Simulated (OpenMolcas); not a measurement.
# triplet NaF: a chain of runs

We compute a single-point energy (UHF/STO-3G), then a single-point energy (CASSCF(2,2)/STO-3G), then a single-point energy (CASPT2(2,2)/STO-3G), then the energy (SC-NEVPT2(2,2)/STO-3G), then the energy (MRCI(2,2)/STO-3G) of triplet NaF. 

Program for the calculation: OpenMolcas 26.06.

3 further runs of the same task are left out: 1 for a known fault of the program, 2 set aside as unsound or not needed.

### Step 1. The structure to begin with

NaF: 2 atoms, total charge 0, spin state triplet. SMILES of the parent species: `[F][Na]`. Geometry: relaxed at PBE0-D4/def2-TZVP. That shape belongs to the parent species and isn't relaxed for this state.

Bond lengths: F1–Na2 1.922 Å.

### Step 2. A single-point energy at UHF/STO-3G (run 1)

step1.inp

```
>>> EXPORT MOLCAS_PRINT=2
&GATEWAY
BASLIB = $CurrDir
COORD
2
angstrom
F       -0.804100       0.240100      -0.422400
Na       0.833600      -0.300300       0.426500
BASIS = STO-3G
GROUP = NoSym
&SEWARD
&SCF
UHF
SPIN = 3
SCRAMBLE = 0.25
PRORBITALS = 1 1
```

The basis set STO-3G is read from a file made from the Basis Set Exchange's data (not shown).

Launch:

```sh
$ export MOLCAS_MEM=1860
$ pymolcas step1.inp > step1.log
```

Output:

```text
--- Start Module: gateway ---
[...]
--- Stop Module: gateway /rc=_RC_ALL_IS_WELL_ ---
--- Start Module: seward ---
[...]
      Basis functions           14
--- Stop Module: seward /rc=_RC_ALL_IS_WELL_ ---
--- Start Module: scf ---
[...]
       Convergence after  19 Iterations
[...]
::    Total SCF energy                               -257.6360739221
[...]
      Total spin, S                                     1.0001866498
[...]
      Total electronic charge=   20.000000
      Total            charge=   -0.000000
[...]
      Dipole Moment (debye):
      Origin of the operator (angstrom)=    0.0926   -0.0558    0.0424
                   X= -1.2598E+00               Y=  4.1571E-01               Z= -6.5304E-01           Total=  1.4787E+00
      Quadrupole Moment (debye*angstrom):
[...]
--- Stop Module: scf /rc=_RC_ALL_IS_WELL_ ---
[...]
```

Wall time 1.8 s (1 thread of Arm Neoverse V1, shared host); peak memory 0.37 GiB.

### Step 3. A single-point energy at CASSCF(2,2)/STO-3G (run 2)

step2.inp

```
&GATEWAY
  BasLib=$CurrDir
  Coord
  2
  angstrom
  F       -0.804100       0.240100      -0.422400
  Na       0.833600      -0.300300       0.426500
  Basis=STO-3G
  Group=NoSym

&SEWARD

&RASSCF
  FileOrb=$CurrDir/step1.UnaOrb
  Spin=3
  Nactel=2 0 0
  Inactive=9
  Ras2=2
  OrbListing=Nothing
  OrbAppear=Compact
```

The basis set STO-3G is read from a file made from the Basis Set Exchange's data (not shown).

Launch:

```sh
$ export MOLCAS_MEM=1860
$ pymolcas step2.inp > step2.log
```

Output:

```text
--- Start Module: gateway ---
[...]
--- Stop Module: gateway /rc=_RC_ALL_IS_WELL_ ---
--- Start Module: seward ---
[...]
      Basis functions           14
--- Stop Module: seward /rc=_RC_ALL_IS_WELL_ ---
--- Start Module: rasscf ---
[...]
      Number of active orbitals                  2
[...]
      Spin quantum number                      1.0
[...]
      Active orbitals                            2
[...]
      Number of CSFs                             1
[...]
      Number of root(s) required                 1
[...]
      Convergence after  5 iterations
[...]
      printout of CI-coefficients larger than  0.05 for root  1
      energy=    -257.635694
      conf/sym  11     Coeff  Weight
             1  uu   1.00000 1.00000
      Natural orbitals and occupation numbers for root  1
      sym 1:   1.000000   1.000000
      ************************************************************************************************************************
      *                                                    Final results                                                     *
[...]
::    RASSCF root number  1 Total energy:   -257.63569394
[...]
      Total electronic charge=   20.000000
      Total            charge=   -0.000000
[...]
      Dipole Moment (debye):
      Origin of the operator (angstrom)=    0.0926   -0.0558    0.0424
                   X= -1.2592E+00               Y=  4.1427E-01               Z= -6.5256E-01           Total=  1.4775E+00
      Quadrupole Moment (debye*angstrom):
[...]
--- Stop Module: rasscf /rc=_RC_ALL_IS_WELL_ ---
[...]
```

Wall time 1.6 s (1 thread of Arm Neoverse V1, shared host); peak memory 0.37 GiB.

### Step 4. A single-point energy at CASPT2(2,2)/STO-3G (run 3)

step3.input

```
&gateway
baslib = $CurrDir
coord
2
angstrom
F       -0.804100       0.240100      -0.422400
Na       0.833600      -0.300300       0.426500
basis = STO-3G
group = NoSym
&seward
&rasscf
fileorb = $CurrDir/step2.RasOrb
spin = 3
nactel = 2 0 0
inactive = 9
ras2 = 2
orblisting = Nothing
orbappear = Compact
&caspt2
imaginary = 0.1
frozen = 2
```

The basis set STO-3G is read from a file made from the Basis Set Exchange's data (not shown).

Launch:

```sh
$ export MOLCAS_MEM=1860
$ pymolcas step3.input > step3.log
```

Output:

```text
--- Start Module: gateway ---
[...]
--- Stop Module: gateway /rc=_RC_ALL_IS_WELL_ ---
[...]
      Basis functions           14
[...]
--- Start Module: rasscf ---
[...]
      Number of active orbitals                  2
[...]
      Spin quantum number                      1.0
[...]
      Active orbitals                            2
[...]
      Number of CSFs                             1
[...]
      Number of root(s) required                 1
[...]
      Convergence after  4 iterations
[...]
      printout of CI-coefficients larger than  0.05 for root  1
      energy=    -257.635694
      conf/sym  11     Coeff  Weight
             1  uu   1.00000 1.00000
      Natural orbitals and occupation numbers for root  1
      sym 1:   1.000000   1.000000
      ************************************************************************************************************************
      *                                                    Final results                                                     *
[...]
::    RASSCF root number  1 Total energy:   -257.63569396
[...]
      Total electronic charge=   20.000000
      Total            charge=   -0.000000
[...]
      Dipole Moment (debye):
      Origin of the operator (angstrom)=    0.0926   -0.0558    0.0424
                   X= -1.2590E+00               Y=  4.1498E-01               Z= -6.5249E-01           Total=  1.4775E+00
      Quadrupole Moment (debye*angstrom):
[...]
--- Stop Module: rasscf /rc=_RC_ALL_IS_WELL_ ---
--- Start Module: caspt2 ---
[...]
      E2 (Variational):          -0.0411106031
      Total energy:            -257.6768045617
[...]
      Reference weight:           0.99032
[...]
::    CASPT2 Root  1     Total energy:   -257.67680456
[...]
--- Stop Module: caspt2 /rc=_RC_ALL_IS_WELL_ ---
[...]
```

Wall time 1.7 s (1 thread of Arm Neoverse V1, shared host); peak memory 0.37 GiB.

### Step 5. A single-point energy at SC-NEVPT2(2,2)/STO-3G (run 4)

step4.inp

```
>>> EXPORT MOLCAS_PRINT=2

&GATEWAY
 BasLib=$CurrDir
 Coord
 2
 angstrom
 F       -0.804100       0.240100      -0.422400
 Na       0.833600      -0.300300       0.426500
 Basis=STO-3G
 Group=NoSym

&SEWARD

&RASSCF
 FileOrb=$CurrDir/step2.RasOrb
 Spin=3
 Nactel=2 0 0
 Inactive=9
 Ras2=2
 OrbListing=Nothing
 OrbAppear=Compact

&CASPT2
 SC-NEVPT2
 Frozen=2
```

The basis set STO-3G is read from a file made from the Basis Set Exchange's data (not shown).

Launch:

```sh
$ export MOLCAS_MEM=1860
$ pymolcas step4.inp > step4.log
```

Output:

```text
--- Start Module: gateway ---

                                              &GATEWAY

                       available to each process: 1.9 GB of memory, 1 thread

 Basis Set     1 Label: F.STO-3G
 Basis set is read from library:.
 basistype.tbl is not found

 Basis Set     2 Label: NA.STO-3G
 Basis set is read from library:.
 basistype.tbl is not found

++    Symmetry information:
      ---------------------

                    Character Table for C1

[... 178 lines left out ...]
      Note: transformation to natural orbitals
[... 7 lines left out ...]
      Natural orbitals and occupation numbers for root  1
[... 20 lines left out ...]
      Final state energy(ies):
[... 60 lines left out ...]
      Natural orbitals for root   1 are written to the RASORB.1 file
[... 75 lines left out ...]
 Compute H0 matrices for state    1
[... 14 lines left out ...]
--- Stop Module: caspt2 /rc=-6 ---

.########################.
.# Non-zero return code #.
.########################.

    Timing: Wall=1.49 User=1.10 System=0.38
```

Wall time 1.7 s (1 thread of Arm Neoverse V1, shared host); peak memory 0.37 GiB.

The job broke off with an error.

### Step 6. A single-point energy at MRCI(2,2)/STO-3G (run 5)

step5.input

```
* FNa MRCI

&GATEWAY
  BASLIB
  $CurrDir
  COORD
  2
  angstrom
  F       -0.804100       0.240100      -0.422400
  Na       0.833600      -0.300300       0.426500
  BASIS
  STO-3G
  GROUP
  NoSym

&SEWARD

&RASSCF
  FILEORB
  $CurrDir/step2.RasOrb
  SPIN
  3
  NACTEL
  2 0 0
  INACTIVE
  9
  RAS2
  2
  ORBLISTING
  Nothing
  ORBAPPEAR
  Compact

&MOTRA
  LUMORB
  FROZEN
  2

&GUGA
  ELECTRONS
  16
  SPIN
  3
  INACTIVE
  7
  ACTIVE
  2
  CIALL
  1

&MRCI
  SDCI
```

The basis set STO-3G is read from a file made from the Basis Set Exchange's data (not shown).

Launch:

```sh
$ export MOLCAS_MEM=1860
$ pymolcas step5.input > step5.log
```

Output:

```text
--- Start Module: gateway ---
[...]
--- Stop Module: gateway /rc=_RC_ALL_IS_WELL_ ---
[...]
      Basis functions           14
[...]
      Number of active orbitals                  2
[...]
      Spin quantum number                      1.0
[...]
      Active orbitals                            2
[...]
      Number of CSFs                             1
[...]
      Number of root(s) required                 1
[...]
      Convergence after  4 iterations
[...]
      printout of CI-coefficients larger than  0.05 for root  1
      energy=    -257.635694
      conf/sym  11     Coeff  Weight
             1  uu   1.00000 1.00000
      Natural orbitals and occupation numbers for root  1
      sym 1:   1.000000   1.000000
      ************************************************************************************************************************
      *                                                    Final results                                                     *
[...]
::    RASSCF root number  1 Total energy:   -257.63569396
[...]
      Dipole Moment (debye):
      Origin of the operator (angstrom)=    0.0926   -0.0558    0.0424
                   X= -1.2590E+00               Y=  4.1498E-01               Z= -6.5249E-01           Total=  1.4775E+00
      Quadrupole Moment (debye*angstrom):
[...]
--- Start Module: guga ---
[...]
--- Stop Module: guga /rc=_RC_ALL_IS_WELL_ ---
--- Start Module: mrci ---
[...]
       (But an ACPF correction will be computed)
       USE THE DEFAULT ACPF G-VALUE GFAC=  0.12500000000000000
[...]
                      CI ENERGY:  -257.67827996
[...]
                ACPF CORRECTION:    -0.00043212
[...]
      Total electronic charge=   20.000000
      Total            charge=   -0.000000
[...]
     ACPF CORRECTION:     -0.00043212
[...]
  CI State   1     Total energy:   -257.67827996     QDav:     -0.00049457     QACPF:     -0.00043212
[...]
```

Run time: 1.8 s. Hardware: 1 thread of Arm Neoverse V1, shared host; peak memory 0.37 GiB.

### Step 7. Results

| quantity | value |
| --- | --- |
| run 1, UHF/STO-3G: total energy | -257.63607 Eh |
| run 1, UHF/STO-3G: dipole moment | 1.48 D |
| run 1, UHF/STO-3G: ⟨S²⟩ | 2.001 |
| run 2, CASSCF(2,2)/STO-3G: total energy | -257.63569 Eh |
| run 2, CASSCF(2,2)/STO-3G: dipole moment (CASSCF density) | 1.48 D |
| run 3, CASPT2(2,2)/STO-3G: total energy | -257.67680 Eh |
| run 3, CASPT2(2,2)/STO-3G: dipole moment (CASSCF density) | 1.48 D |
| run 5, MRCI(2,2)/STO-3G: total energy | -257.67828 Eh |
| run 5, MRCI(2,2)/STO-3G: dipole moment (CASSCF density) | 1.48 D |
| run 4, SC-NEVPT2(2,2)/STO-3G | no result (crashed) |

**Reading.** 1 of the 5 runs did not end normally.
